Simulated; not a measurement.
CH5MgN (`[CH3][Mg][NH2]`). The species carries charge 0 and has multiplicity 1.

```xyz
8

C    -1.588    0.376   -0.626
Mg    0.301   -0.072    0.120
N     2.020   -0.480    0.797
H    -1.635    1.396   -1.020
H    -2.360    0.295    0.146
H    -1.873   -0.296   -1.441
H     2.329   -1.370    1.158
H     2.805    0.151    0.866
```

Task: What are the harmonic wavenumbers in cm⁻¹ at PBE0-D4/def2-TZVP (finite differences of forces, unscaled)? (An estimate is asked.)

Result: the program gave: 7, 119, 128, 307, 476, 493, 570, 582, 742, 1149, 1442, 1443, 1560, 3029, 3109, 3111, 3577, 3657.

Wall-clock times of runs on this molecule (8 atoms): PBE0-D4/def2-TZVP relaxation, 13 s; PBE0-D4/def2-TZVP vibrational analysis, 64 s. They ran on 2 threads (processor not recorded). The program was a development build.
